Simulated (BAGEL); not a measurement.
# NEVPT2(9,9)/def2-TZVPPD (density fitting with qzvpp-jkfit) run of MgSH (SMILES [Mg][SH])

Aim: the vertical ionisation energy of MgSH at NEVPT2(9,9)/def2-TZVPPD (density fitting with qzvpp-jkfit), from 2 runs. 

The calculation is run with BAGEL 1.2.2.

4 further runs of the same task are left out: 4 set aside as unsound or not needed.

## 1. The molecule

The species is MgSH (3 atoms), meant as a doublet with charge 0. As SMILES, `[Mg][SH]`. Geometry: relaxed at PBE0-D4/def2-TZVP.

Bond lengths: Mg1–S2 2.325 Å, S2–H3 1.346 Å. Angles: Mg1–S2–H3 91.4°.

## 2. A single-point energy at NEVPT2(9,9)/def2-TZVPPD (density fitting with qzvpp-jkfit)

calc.json reads:

```json
{ "bagel" : [

{
  "title" : "molecule",
  "basis" : "def2-tzvppd.json",
  "df_basis" : "qzvpp-jkfit",
  "angstrom" : true,
  "geometry" : [
    { "atom" : "Mg", "xyz" : [    1.366100,   -0.566400,    0.678300 ] },
    { "atom" : "S", "xyz" : [   -0.680600,   -0.418400,   -0.415200 ] },
    { "atom" : "H", "xyz" : [   -0.696400,    0.920100,   -0.276400 ] }
  ]
},
{ "title" : "hf", "charge" : 1 },
{ "title" : "casscf", "nstate" : 1, "nact" : 9, "nclosed" : 10, "nspin" : 1, "maxiter" : 200, "natocc" : true },
{ "title" : "nevpt2", "nstate" : 1, "nact" : 9, "nclosed" : 10, "nspin" : 1, "maxiter" : 200, "natocc" : true, "ncore" : 6 }

]}
```

The basis set def2-TZVPPD is read from a file made from the Basis Set Exchange's data (not shown).

Started as:

```sh
$ BAGEL_NUM_THREADS=1 BAGEL calc.json > calc.out
```

The log of the run:

```text
* using 1 threads per process

  ===============================================================
  ===============================================================

  *** Geometry ***

  { "atom" : "Mg", "xyz" : [      2.581555,     -1.070341,      1.281801 ] },
  { "atom" : "S", "xyz" : [     -1.286148,     -0.790661,     -0.784614 ] },
  { "atom" : "H", "xyz" : [     -1.316005,      1.738737,     -0.522320 ] },

  Number of auxiliary basis functions:      258

  Since a DF basis is specified, we compute 2- and 3-index integrals:
    o Being stored without compression. Storage requirement is 0.022 GB

  Number of basis functions:      103
  Number of electrons      :       29

    * METHOD: MOLECULE                             0.09

  *** RHF ***

  === Nuclear Repulsion ===
    52.3254873276

      * DIIS with orbital gradients will be used.

  === RHF iteration (def2-tzvppd.json) ===
      0       -597.44723224          0.01047570           0.03
      1       -597.49171166          0.00506859           0.03
      2       -597.50105838          0.00105359           0.03
      3       -597.50183447          0.00025230           0.03
      4       -597.50188017          0.00007768           0.03
      5       -597.50188492          0.00002314           0.03
      6       -597.50188547          0.00000664           0.03
      7       -597.50188552          0.00000245           0.03
      8       -597.50188553          0.00000073           0.03
      9       -597.50188553          0.00000037           0.03
     10       -597.50188553          0.00000010           0.03
     11       -597.50188553          0.00000004           0.03
     12       -597.50188553          0.00000001           0.03
     13       -597.50188553          0.00000001           0.03
    * SCF iteration converged.

    * Permanent dipole moment:
           (   -3.509903,     0.067057,    -1.895813) a.u.

    * METHOD: HF                                   0.50

  ---------------------------
      CASSCF calculation
  ---------------------------

    * nstate   :      1
    * nclosed  :     10
    * nact     :      9
    * nvirt    :     84
  === CASSCF iteration (def2-tzvppd.json) ===

    * Using the second-order algorithm

      0  0      -597.76034793     6.17e-03      0.26

      1  0      -597.77492760     9.95e-04      0.40

      2  0      -597.79870598     1.23e-03      0.41

      3  0      -597.82192752     9.17e-04      0.40

      4  0      -597.82941533     5.56e-04      0.42

[... 87 lines of this table left out ...]

     49  0      -597.84027825     1.12e-08      0.36

     50  0      -597.84027825     9.80e-09      0.36

    * Second-order optimization converged. *

     guess   0:   closed 1111.....            open ....1....

  === FCI iteration ===

      0  0      -597.76444755     2.68e-03      0.01
      1  0      -597.83600711     7.75e-04      0.01
      2  0      -597.84004992     1.85e-04      0.01
      3  0      -597.84026149     4.71e-05      0.01
      4  0      -597.84027711     1.24e-05      0.01
      5  0      -597.84027818     3.07e-06      0.01
      6  0      -597.84027824     7.31e-07      0.01
      7  0      -597.84027825     2.14e-07      0.01
      8  0      -597.84027825     6.73e-08      0.01
      9  0      -597.84027825     2.12e-08      0.01
     10  0      -597.84027825     6.76e-09      0.01
     11  0      -597.84027825     2.41e-09      0.01
     12  0      -597.84027825     8.63e-10      0.01
     13  0      -597.84027825     2.86e-10      0.01
     14  0 *    -597.84027825     8.46e-11      0.01

     * ci vector, state   0, <S^2> = 0.7500
       2222a....     0.9741150328
       2.22a2...     0.0771236473
       22.2a.2..     0.0531427412
       222.a..2.     0.0502203533

    * METHOD: CASSCF                              20.97

    * freezing 6 orbitals

  === DF-NEVPT2 calculation ===

    * 3-index integral transformation done
    * assembly done

      NEVPT2 correlation energy:   -0.2840107448      0.29

          (+0)     -0.1496709156
          (+0)'    -0.0010441279
          (+1)     -0.0039219653
          (+1)'    -0.0000209411
          (+2)     -0.0000411076
          (-1)     -0.0074340302
          (-1)'    -0.0533765798
          (-2)     -0.0685010775

      NEVPT2 total energy:       -598.1242889942

    * METHOD: NEVPT2                              35.28

  ===============================================================
```

Run time: 57 s. Hardware: 1 thread of Arm Neoverse V1, shared host; peak memory 1.5 GiB.

## 3. The singlet cation

job.json reads:

```json
{ "bagel" : [

{
  "title" : "molecule",
  "basis" : "def2-tzvppd.json",
  "df_basis" : "qzvpp-jkfit",
  "angstrom" : true,
  "geometry" : [
    { "atom" : "Mg", "xyz" : [    1.366100,   -0.566400,    0.678300 ] },
    { "atom" : "S", "xyz" : [   -0.680600,   -0.418400,   -0.415200 ] },
    { "atom" : "H", "xyz" : [   -0.696400,    0.920100,   -0.276400 ] }
  ]
},
{
  "title" : "hf",
  "charge" : 1
},
{
  "title" : "nevpt2",
  "nstate" : 1,
  "nact" : 9,
  "nclosed" : 10,
  "charge" : 1,
  "maxiter" : 200,
  "natocc" : true,
  "ncore" : 6
}

]}
```

The basis set def2-TZVPPD is read from a file made from the Basis Set Exchange's data (not shown).

Started as:

```sh
$ BAGEL_NUM_THREADS=1 BAGEL job.json > job.out
```

The log of the run:

```text
* using 1 threads per process

  ===============================================================
  ===============================================================

  *** Geometry ***

  { "atom" : "Mg", "xyz" : [      2.581555,     -1.070341,      1.281801 ] },
  { "atom" : "S", "xyz" : [     -1.286148,     -0.790661,     -0.784614 ] },
  { "atom" : "H", "xyz" : [     -1.316005,      1.738737,     -0.522320 ] },

  Number of auxiliary basis functions:      258

  Since a DF basis is specified, we compute 2- and 3-index integrals:
    o Being stored without compression. Storage requirement is 0.022 GB

  Number of basis functions:      103
  Number of electrons      :       29

    * METHOD: MOLECULE                             0.09

  *** RHF ***

  === Nuclear Repulsion ===
    52.3254873276

      * DIIS with orbital gradients will be used.

  === RHF iteration (def2-tzvppd.json) ===
      0       -597.44723224          0.01047570           0.03
      1       -597.49171166          0.00506859           0.03
      2       -597.50105838          0.00105359           0.03
      3       -597.50183447          0.00025230           0.03
      4       -597.50188017          0.00007768           0.03
      5       -597.50188492          0.00002314           0.03
      6       -597.50188547          0.00000664           0.03
      7       -597.50188552          0.00000245           0.03
      8       -597.50188553          0.00000073           0.03
      9       -597.50188553          0.00000037           0.03
     10       -597.50188553          0.00000010           0.03
     11       -597.50188553          0.00000004           0.03
     12       -597.50188553          0.00000001           0.03
     13       -597.50188553          0.00000001           0.03
    * SCF iteration converged.

    * Permanent dipole moment:
           (   -3.509903,     0.067057,    -1.895813) a.u.

    * METHOD: HF                                   0.47

    * freezing 6 orbitals
  ---------------------------
      CASSCF calculation
  ---------------------------

    * nstate   :      1
    * nclosed  :     10
    * nact     :      9
    * nvirt    :     84
  === CASSCF iteration (def2-tzvppd.json) ===

    * Using the second-order algorithm

      0  0      -597.50901626     1.61e-03      0.23

      1  0      -597.53510163     1.63e-03      0.37

      2  0      -597.55871881     8.89e-04      0.35

      3  0      -597.57382185     8.11e-04      0.34

      4  0      -597.58253725     4.40e-04      0.34

[... 95 lines of this table left out ...]

     53  0      -597.59348572     1.09e-08      0.35

     54  0      -597.59348572     9.07e-09      0.34

    * Second-order optimization converged. *

     guess   0:   closed 1111.....            open .........

  === FCI iteration ===

      0  0      -597.49994920     2.87e-03      0.01
      1  0      -597.58462794     1.01e-03      0.01
      2  0      -597.59256783     3.30e-04      0.01
      3  0      -597.59338112     1.11e-04      0.01
      4  0      -597.59347354     3.57e-05      0.01
      5  0      -597.59348412     1.37e-05      0.01
      6  0      -597.59348555     4.41e-06      0.01
      7  0      -597.59348570     1.37e-06      0.01
      8  0      -597.59348572     4.36e-07      0.01
      9  0      -597.59348572     1.41e-07      0.01
     10  0      -597.59348572     4.00e-08      0.01
     11  0      -597.59348572     1.20e-08      0.01
     12  0      -597.59348572     3.55e-09      0.01
     13  0      -597.59348572     1.07e-09      0.01
     14  0      -597.59348572     3.32e-10      0.01
     15  0      -597.59348572     1.01e-10      0.01
     16  0 *    -597.59348572     2.78e-11      0.01

     * ci vector, state   0, <S^2> = 0.0000
       2222.....     0.9633448578
       222.2....    -0.1247394614
       22.2.2...    -0.0801816824
       2.22..2..    -0.0563036421

  === DF-NEVPT2 calculation ===

    * 3-index integral transformation done
    * assembly done

      NEVPT2 correlation energy:   -0.2719126861      0.28

          (+0)     -0.1496651482
          (+0)'    -0.0011394883
          (+1)     -0.0045157280
          (+1)'    -0.0000641024
          (+2)     -0.0000660240
          (-1)     -0.0054088784
          (-1)'    -0.0602522028
          (-2)     -0.0508011142

      NEVPT2 total energy:       -597.8653984076

    * METHOD: NEVPT2                              53.80

  ===============================================================
```

Wall time 55 s (1 thread of Arm Neoverse V1, shared host); peak memory 1.5 GiB.

## 4. What came out

Level: NEVPT2(9,9)/def2-TZVPPD (density fitting with qzvpp-jkfit), 6 core orbitals frozen.

| quantity | value |
| --- | --- |
| doublet MgSH: total energy | -598.12429 Eh |
| singlet cation: total energy | -597.86540 Eh |
| vertical ionisation energy (to the singlet cation) | 7.045 eV |

**Reading.** Removing an electron at fixed nuclei costs 7.04 eV (162 kcal/mol). Only the singlet of the ionised species was computed; a triplet could lie lower.
